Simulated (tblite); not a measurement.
C₅H₁₂P (charge -1).
Cartesian coordinates in Å at the GFN2-xTB level; atoms count from 1:
```xyz
18
C5H12P angstrom
C      2.027    0.019   -0.439
C      0.735   -0.748   -0.204
C     -0.434    0.136    0.261
C     -1.659   -0.765    0.437
C     -0.759    1.187   -0.797
P     -0.042    1.041    1.885
H      2.878   -0.658   -0.526
H      2.174    0.681    0.413
H      1.970    0.620   -1.346
H      0.912   -1.498    0.572
H      0.439   -1.280   -1.121
H     -1.458   -1.536    1.180
H     -1.929   -1.247   -0.509
H     -2.504   -0.174    0.786
H      0.058    1.899   -0.885
H     -0.940    0.721   -1.771
H     -1.648    1.740   -0.498
H      0.171   -0.131    2.552
```

Calculated harmonic vibrations of the isolated species, GFN2-xTB (tblite), most abundant isotopes, no scaling. Errors from tens to a few hundred cm⁻¹ against measured bands are possible. Modes of hydrogen on phosphorus can be 10 to 20 % off. One conformer, not necessarily the lowest.

Harmonic wavenumbers (cm⁻¹): 107.9, 192.4, 203.4, 224.4, 237.5, 261.0, 280.9, 305.1, 358.7, 392.0, 466.8, 593.5, 805.0, 831.7, 872.1, 944.2, 955.0, 1002.9, 1029.4, 1058.2, 1100.2, 1169.1, 1191.1, 1223.1, 1278.2, 1339.1, 1383.2, 1383.6, 1400.2, 1485.0, 1489.4, 1496.1, 1500.5, 1503.3, 1512.0, 1526.8, 2345.1, 2844.8, 2896.0, 2917.5, 2940.0, 2970.3, 2996.9, 3002.4, 3007.7, 3010.5, 3020.8, 3029.5.

A = 2950, B = 2417, C = 1913 MHz; mass 103.068 u (most abundant isotopes); point group C1, symmetry number 1.

Task: What is the zero-point energy?

Result: ½Σν̃ = 34042 cm⁻¹ = 97.33 kcal/mol.

Task: What is S at 500 K and 1 bar for an ideal gas of classical rigid rotors and harmonic oscillators?

Result: Translation 42.40, rotation 29.10, vibration 37.78: S = 109.3 cal/(mol K).

Task: And Cp and H(500 K) − H(0)?

Result: Cp = 49.61 cal/(mol K), of which vibrations give 41.66 (their classical limit is 48 R = 95.4); H(500 K) − H(0) = 14.46 kcal/mol without the zero-point energy, 10.49 from vibrations.

Task: Blend soft modes into free rotors: weight 1/[1 + (100 cm⁻¹/ν̃)⁴] for the oscillator and the rest for a rotor with moment μB/(μ + B), μ = h/(8π²ν), B = 10⁻⁴⁴ kg m². What vibrational entropy results?

Result: 37.26 cal/(mol K) in place of 37.78, which changes −T·S at 500 K by +0.26 kcal/mol.

Task: What must be added to the electronic energy to get the Gibbs energy at 500 K and 1 bar?

Result: ZPE + [H(500 K) − H(0)] − T·S = 97.33 + 14.46 − 54.64 = 57.15 kcal/mol.

Hindered rotation and anharmonicity are outside this model. Other conformers, if any are populated, would add a mixing term that is left out. The structure is chiral; the term R ln 2 for an equal mix with its mirror image is left out.

On one thread, Arm Neoverse N1 (aarch64), no GPU, shared host with 64 logical CPUs at a one-minute load of 53, this took 0.82 s. This covers the Hessian and the dipole derivatives.
